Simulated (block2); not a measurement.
# H3PO (SMILES O=[PH3]): DMRG/STO-6G

What is the vertical ionisation energy of H3PO at DMRG/STO-6G? Input form: a Python script.

The results are computed with block2 0.5.4.

### 1 The molecule

The species is H3PO (5 atoms), meant as a singlet with charge 0. SMILES: `O=[PH3]`. Geometry: relaxed at GFN2-xTB.

Bond lengths: O1–P2 1.453 Å, P2–H3 1.388 Å, P2–H4 1.387 Å, P2–H5 1.387 Å. Angles: O1–P2–H3 115.2°, O1–P2–H4 115.3°, O1–P2–H5 115.2°, H3–P2–H4 103.2°, H3–P2–H5 103.0°, H4–P2–H5 103.2°.

### 2 A single-point energy at DMRG/STO-6G

Contents of mol.xyz:

```xyz
5
H3OP
O     -1.381960    -0.328270     0.532950
P     -0.058510    -0.014650     0.022530
H      0.807060     0.564860     0.939400
H      0.663660    -1.098320    -0.454890
H     -0.030250     0.876380    -1.039990
```

Contents of run_dmrg.py:

```python
import numpy as np
from pyscf import cc, dft, gto, mcscf, mp, scf
from pyblock2._pyscf.ao2mo import integrals as itg
from pyblock2.driver.core import DMRGDriver, SymmetryTypes

mol = gto.M(atom="mol.xyz", basis="sto-6g", charge=0, verbose=4, max_memory=2000)
print("basis functions                = %d" % (mol.nao))
mf = scf.RHF(mol)
mf.conv_tol = 1e-10
mf.max_cycle = 200
mf.kernel()
if not mf.converged:
    mf = mf.newton().run(mf.mo_coeff, mf.mo_occ)
print("reference energy               = %.10f" % (mf.e_tot))
ref = mf
pt = mp.MP2(ref, frozen=6).run()
mycc = cc.CCSD(ref, frozen=6)
mycc.max_cycle = 150
mycc.kernel()
print("E(MP2)                         = %.10f" % (pt.e_tot))
if mycc.converged:
    print(f"E(CCSD)                        = {mycc.e_tot:.10f}")
    print("CCSD(T) total energy           = %.10f" % (mycc.e_tot + mycc.ccsd_t()))
    print(f"T1 diagnostic                  = {mycc.get_t1_diagnostic():.4f}")
ks = dft.RKS(mol, xc="bhandhlyp").set(conv_tol=1e-9, verbose=3).run()
if ks.converged:
    print(f"E(BHLYP)                       = {ks.e_tot:.8f}")
ks = dft.RKS(mol, xc="revpbe").set(conv_tol=1e-9, verbose=3).run()
if ks.converged:
    print(f"E(revPBE)                      = {ks.e_tot:.8f}")
ks = dft.RKS(mol, xc="blyp").set(conv_tol=1e-9, verbose=3).run()
if ks.converged:
    print("E(BLYP)                        = %.8f" % (ks.e_tot))
occ_no, mo = mcscf.addons.make_natural_orbitals(mp.MP2(mf, frozen=6).run())
mf.mo_coeff = mo
ncas, n_elec, spin, ecore, h1e, g2e, orb_sym = itg.get_rhf_integrals(mf, ncore=6, ncas=11, pg_symm=False, g2e_symm=1)
dmrg = DMRGDriver(scratch="./tmp", symm_type=SymmetryTypes.SU2, stack_mem=1500 << 20, n_threads=1)
idx = dmrg.orbital_reordering(h1e, g2e, method="gaopt")
print("orbital order:", idx.tolist())
h1e = h1e[np.ix_(idx, idx)]
g2e = g2e[np.ix_(idx, idx, idx, idx)]
orb_sym = np.array(orb_sym)[idx]
dmrg.initialize_system(n_sites=ncas, n_elec=n_elec, spin=spin, orb_sym=orb_sym)
mpo = dmrg.get_qc_mpo(h1e=h1e, g2e=g2e, ecore=ecore, iprint=0)
occs = np.array([1.8] * 7 + [0.2] * 4)[idx]
psi = dmrg.get_random_mps(tag="GS", bond_dim=25, nroots=1, occs=occs)
bond_dims = [25] * 2 + [50] * 4 + [100] * 2
noises = [0.0001] * 2 + [0.0001] * 4 + [1e-05] * 2 + [0]
thrds = [1e-09] * 8
e = dmrg.dmrg(mpo, psi, n_sweeps=14, tol=1e-06, bond_dims=bond_dims, noises=noises, thrds=thrds, iprint=2)
ms, dws, es = dmrg.get_dmrg_results()
print("max discarded weight           = %.3e" % (dws[-1]))
print(f"total energy                   = {e:.10f}")
dm1 = dmrg.get_1pdm(psi)
print("natural occupations            =", np.round(np.linalg.eigvalsh(dm1)[::-1], 5).tolist())
c_act = mf.mo_coeff[:, 6:17][:, idx]
dm_ao = c_act @ dm1 @ c_act.T + 2 * mf.mo_coeff[:, :6] @ mf.mo_coeff[:, :6].T
print("dipole / D                     =", np.round(scf.hf.dip_moment(mol, dm_ao, verbose=0), 4).tolist())
print("largest bipartite entropy      = %.4f" % (max(dmrg.get_bipartite_entanglement(psi))))
ci = mcscf.CASCI(mf, 11, (7, 7))
ci.fix_spin_(ss=0)
ci.fcisolver.conv_tol = 1e-10
ci.fcisolver.max_cycle = 200
ci.kernel()
print("exact diagonalisation          = %.10f" % (ci.e_tot))
```

Run with:

```console
python run_dmrg.py
```

The log of the run:

```text
[INPUT] verbose = 4
[INPUT] num. atoms = 5
[INPUT] num. electrons = 26
[INPUT] charge = 0
[INPUT] spin (= nelec alpha-beta = 2S) = 0
[INPUT] symmetry False subgroup None
[INPUT] Mole.unit = angstrom
[INPUT] Symbol           X                Y                Z      unit          X                Y                Z       unit  Magmom
[INPUT]  1 O     -1.381960000000  -0.328270000000   0.532950000000 AA   -2.611525915104  -0.620340394911   1.007129538087 Bohr   0.0
[INPUT]  2 P     -0.058510000000  -0.014650000000   0.022530000000 AA   -0.110567875548  -0.027684487725   0.042575529586 Bohr   0.0
[INPUT]  3 H      0.807060000000   0.564860000000   0.939400000000 AA    1.525122366091   1.067430698722   1.775208721416 Bohr   0.0
[INPUT]  4 H      0.663660000000  -1.098320000000  -0.454890000000 AA    1.254135639829  -2.075523997132  -0.859617516803 Bohr   0.0
[INPUT]  5 H     -0.030250000000   0.876380000000  -1.039990000000 AA   -0.057164215268   1.656118181046  -1.965296272286 Bohr   0.0

nuclear repulsion = 66.9030014571881
number of shells = 11
number of NR pGTOs = 102
number of NR cGTOs = 17
basis = sto-6g
ecp = {}
CPU time:         1.34
basis functions                = 17

[... 63 lines left out ...]
Init t2, MP2 energy = -415.770474855001  E_corr(MP2) -0.0867620717986873
[... 83 lines left out ...]
 --> Site =    9-  10 .. Mmps =   16 Ndav =   6 E =   -415.7717286991 Error = 2.52e-21 FLOPS = 9.73e+07 Tdav = 0.00 T = 0.01
[... 32 lines left out ...]
 --> Site =    4-   5 .. Mmps =   50 Ndav =  11 E =   -415.7976828546 Error = 3.38e-05 FLOPS = 3.13e+09 Tdav = 0.03 T = 0.12
[... 23 lines left out ...]
 <-- Site =    0-   1 .. Mmps =   18 Ndav =   1 E =   -415.7992217070 Error = 1.22e-20 FLOPS = 1.70e+08 Tdav = 0.00 T = 0.01
[... 32 lines left out ...]
 <-- Site =    5-   6 .. Mmps =   50 Ndav =   7 E =   -415.7993835911 Error = 5.42e-05 FLOPS = 2.67e+09 Tdav = 0.05 T = 0.31
[... 23 lines left out ...]
 --> Site =    9-  10 .. Mmps =   18 Ndav =   1 E =   -415.7996888628 Error = 3.45e-21 FLOPS = 2.47e+08 Tdav = 0.00 T = 0.02
[... 32 lines left out ...]
 --> Site =    4-   5 .. Mmps =  100 Ndav =   4 E =   -415.7997074089 Error = 2.72e-06 FLOPS = 5.90e+09 Tdav = 0.07 T = 0.53
[... 18 lines left out ...]
 <-- Site =    5-   6 .. Mmps =  100 Ndav =   4 E =   -415.7997175777 Error = 5.73e-06 FLOPS = 5.66e+09 Tdav = 0.09 T = 0.53
 <-- Site =    4-   5 .. Mmps =  100 Ndav =   4 E =   -415.7997090757 Error = 2.83e-06 FLOPS = 5.07e+09 Tdav = 0.09 T = 0.59
 <-- Site =    3-   4 .. Mmps =  100 Ndav =   2 E =   -415.7996988860 Error = 8.94e-19 FLOPS = 2.49e+09 Tdav = 0.02 T = 0.12
 <-- Site =    2-   3 .. Mmps =   46 Ndav =   1 E =   -415.7996988860 Error = 7.40e-20 FLOPS = 1.75e+09 Tdav = 0.00 T = 0.04
 <-- Site =    1-   2 .. Mmps =   20 Ndav =   1 E =   -415.7996988860 Error = 2.44e-20 FLOPS = 6.36e+08 Tdav = 0.00 T = 0.02
 <-- Site =    0-   1 .. Mmps =   10 Ndav =   1 E =   -415.7996988860 Error = 6.92e-21 FLOPS = 4.59e+07 Tdav = 0.00 T = 0.01
[... 8 lines left out ...]
max discarded weight           = 5.729e-06
total energy                   = -415.7997175777
natural occupations            = [1.99841, 1.98785, 1.98218, 1.98212, 1.96274, 1.95961, 1.95952, 0.04763, 0.04747, 0.04471, 0.02777]
dipole / D                     = [2.6338, 0.6204, -1.0162]
largest bipartite entropy      = 0.3667

******** <class 'pyscf.mcscf.casci.CASCI'> ********
CAS (7e+7e, 11o), ncore = 6, nvir = 0
natorb = False
canonicalization = True
sorting_mo_energy = False
max_memory 2000 MB (current use 325 MB)
******** <class 'pyscf.fci.addons.SpinPenaltyFCISolver'> ********
max. cycles = 200
conv_tol = 1e-10
davidson only = True
linear dependence = 1e-12
level shift = 0.001
max iter space = 12
max_memory 2000 MB
nroots = 1
pspace_size = 400
spin = None
Density matrix diagonal elements [1.99837972 1.98755601 1.98013348 1.98009119 1.95832205 1.95820915
 1.96126886 0.05096244 0.05078689 0.04391165 0.03037857]
CASCI converged
CASCI E = -415.799732019637  E(CI) = -44.7310380832620  S^2 = 0.0000000
exact diagonalisation          = -415.7997320196
```

Wall time 34 s (1 thread of Intel Xeon at 2.50GHz (Skylake/Cascade Lake), shared host); peak memory 0.3 GiB.

### 3 The doublet cation: the energy at DMRG/STO-6G

Contents of job.py:

```python
import numpy as np
from pyscf import cc, dft, gto, mcscf, mp, scf
from pyblock2._pyscf.ao2mo import integrals as itg
from pyblock2.driver.core import DMRGDriver, SymmetryTypes

geom = """
O     -1.381960    -0.328270     0.532950
P     -0.058510    -0.014650     0.022530
H      0.807060     0.564860     0.939400
H      0.663660    -1.098320    -0.454890
H     -0.030250     0.876380    -1.039990
"""
mol = gto.M(
    atom=geom,
    basis="sto-6g",
    charge=1,
    spin=1,
    verbose=3,
    max_memory=2000,
)
print("nao = %d" % (mol.nao))
mf = scf.ROHF(mol)
mf.conv_tol = 1e-10
mf.max_cycle = 200
mf.kernel()
if not mf.converged:
    mf = mf.newton().run(mf.mo_coeff, mf.mo_occ)
print(f"E(HF) = {mf.e_tot:.10f}")
# MP2, CCSD and CCSD(T) with the same frozen core
ref = scf.UHF(mol).run(mf.make_rdm1(), conv_tol=1e-10)
pt = mp.MP2(ref, frozen=6).run()
mycc = cc.CCSD(ref, frozen=6)
mycc.max_cycle = 150
mycc.kernel()
print("E(MP2) = %.10f" % (pt.e_tot))
if mycc.converged:
    print("E(CCSD) = %.10f" % (mycc.e_tot))
    print("CCSD(T) total energy = %.10f" % (mycc.e_tot + mycc.ccsd_t()))
# a few density functionals on the same geometry and basis
ks = dft.UKS(mol, xc="bhandhlyp").set(conv_tol=1e-9, verbose=3).run(mf.make_rdm1())
if ks.converged:
    print("E(BHLYP) = %.8f" % (ks.e_tot))
ks = dft.UKS(mol, xc="revpbe").set(conv_tol=1e-9, verbose=3).run(mf.make_rdm1())
if ks.converged:
    print(f"E(revPBE) = {ks.e_tot:.8f}")
ks = dft.UKS(mol, xc="blyp").set(conv_tol=1e-9, verbose=3).run(mf.make_rdm1())
if ks.converged:
    print(f"E(BLYP) = {ks.e_tot:.8f}")
# rotate to MP2 natural orbitals
occ_no, mo = mcscf.addons.make_natural_orbitals(mp.MP2(mf.to_uhf(), frozen=6).run())
mf.mo_coeff = mo
ncas, n_elec, spin, ecore, h1e, g2e, orb_sym = itg.get_rhf_integrals(mf, ncore=6, ncas=11, pg_symm=False, g2e_symm=8)
dmrg = DMRGDriver(scratch="./tmp", symm_type=SymmetryTypes.SU2, stack_mem=1500 << 20, n_threads=1)
dmrg.initialize_system(n_sites=ncas, n_elec=n_elec, spin=spin, orb_sym=orb_sym)
mpo = dmrg.get_qc_mpo(h1e=h1e, g2e=g2e, ecore=ecore, iprint=1)
occs = np.array([1.9] * 6 + [1.0] * 1 + [0.1] * 4)
psi = dmrg.get_random_mps(tag="GS", bond_dim=25, nroots=1, occs=occs)
bond_dims = [25] * 4 + [50] * 4 + [75] * 4 + [100] * 2
noises = [0.001] * 4 + [0.0001] * 4 + [0.0001] * 4 + [1e-05] * 2 + [0]
thrds = [1e-08] * 14
e = dmrg.dmrg(mpo, psi, n_sweeps=20, tol=1e-06, bond_dims=bond_dims, noises=noises, thrds=thrds, iprint=1)
ms, dws, es = dmrg.get_dmrg_results()
print("DW = %.3e" % (dws[-1]))
print(f"final energy = {e:.10f}")
# exact diagonalisation in the same space
ci = mcscf.CASCI(mf, 11, (7, 6))
ci.fix_spin_(ss=0.75)
ci.fcisolver.conv_tol = 1e-10
ci.fcisolver.max_cycle = 200
ci.kernel()
print("exact diagonalisation = %.10f" % (ci.e_tot))
```

Run with:

```console
python job.py
```

The log of the run:

```text
nao = 17
converged SCF energy = -415.526999186198
E(HF) = -415.5269991862
converged SCF energy = -415.528629801294  <S^2> = 0.75689253  2S+1 = 2.0068807
E(UMP2) = -415.587123280823  E_corr = -0.0584934795294567
E(SCS-UMP2) = -415.594363678037  E_corr = -0.065733876743416
E(UCCSD) = -415.6126445913786  E_corr = -0.0840147900845937
E(MP2) = -415.5871232808
E(CCSD) = -415.6126445914
UCCSD(T) correction = -0.00155046626367469
CCSD(T) total energy = -415.6141950576
converged SCF energy = -416.425799451311  <S^2> = 0.75426497  2S+1 = 2.0042604
E(BHLYP) = -416.42579945
converged SCF energy = -416.367031104098  <S^2> = 0.75222796  2S+1 = 2.0022267
E(revPBE) = -416.36703110
converged SCF energy = -416.394241081565  <S^2> = 0.75237918  2S+1 = 2.0023778
E(BLYP) = -416.39424108
E(UMP2) = -415.585142970637  E_corr = -0.0581437844388669
E(SCS-UMP2) = -415.592342646127  E_corr = -0.0653434599281832
integral symmetrize error =  0.0
integral cutoff error =  0.0
mpo terms =       8448

[... 41 lines left out ...]
Sweep =    8 | Direction =  forward | Bond dimension =   75 | Noise =  1.00e-04 | Dav threshold =  1.00e-08
Time elapsed =      6.947 | E =    -415.6131955571 | DE = -4.83e-04 | DW = 8.26033e-05

Sweep =    9 | Direction = backward | Bond dimension =   75 | Noise =  1.00e-04 | Dav threshold =  1.00e-08
Time elapsed =      8.695 | E =    -415.6136469852 | DE = -4.51e-04 | DW = 1.38019e-04

Sweep =   10 | Direction =  forward | Bond dimension =   75 | Noise =  1.00e-04 | Dav threshold =  1.00e-08
Time elapsed =     10.766 | E =    -415.6139710958 | DE = -3.24e-04 | DW = 1.59284e-04

Sweep =   11 | Direction = backward | Bond dimension =   75 | Noise =  1.00e-04 | Dav threshold =  1.00e-08
Time elapsed =     12.571 | E =    -415.6140024813 | DE = -3.14e-05 | DW = 1.64865e-04

Sweep =   12 | Direction =  forward | Bond dimension =  100 | Noise =  1.00e-05 | Dav threshold =  1.00e-08
Time elapsed =     14.846 | E =    -415.6141835564 | DE = -1.81e-04 | DW = 5.97562e-05

Sweep =   13 | Direction = backward | Bond dimension =  100 | Noise =  1.00e-05 | Dav threshold =  1.00e-08
Time elapsed =     16.941 | E =    -415.6142639829 | DE = -8.04e-05 | DW = 7.54465e-05

Sweep =   14 | Direction =  forward | Bond dimension =  100 | Noise =  0.00e+00 | Dav threshold =  1.00e-07
Time elapsed =     18.897 | E =    -415.6144361690 | DE = -1.72e-04 | DW = 8.19161e-05

Sweep =   15 | Direction = backward | Bond dimension =  100 | Noise =  0.00e+00 | Dav threshold =  1.00e-07
Time elapsed =     20.747 | E =    -415.6144366167 | DE = -4.48e-07 | DW = 8.20131e-05

DW = 8.201e-05
final energy = -415.6144366167
CASCI E = -415.614705531237  E(CI) = -44.5446475432929  S^2 = 0.7500000
exact diagonalisation = -415.6147055312
```

Run time: 53 s. Hardware: 1 thread of Intel Xeon at 2.50GHz (Skylake/Cascade Lake), shared host; peak memory 0.3 GiB.

### 4 Outcome

Level: DMRG/STO-6G, 6 core orbitals frozen.

| quantity | value |
| --- | --- |
| run 1, DMRG/STO-6G: total energy | -415.79972 Eh |
| run 1, DMRG/STO-6G: dipole moment (of the density that the program reports) | 2.89 D |
| run 1, DMRG/STO-6G: T1 diagnostic of the CCSD step | 0.021 |
| doublet cation: total energy | -415.61444 Eh |
| vertical ionisation energy (to the doublet cation) | 5.042 eV |

What this shows: Removing an electron at fixed nuclei costs 5.04 eV (116 kcal/mol). In a minimal basis such a difference can be off by several eV, whatever the method. 
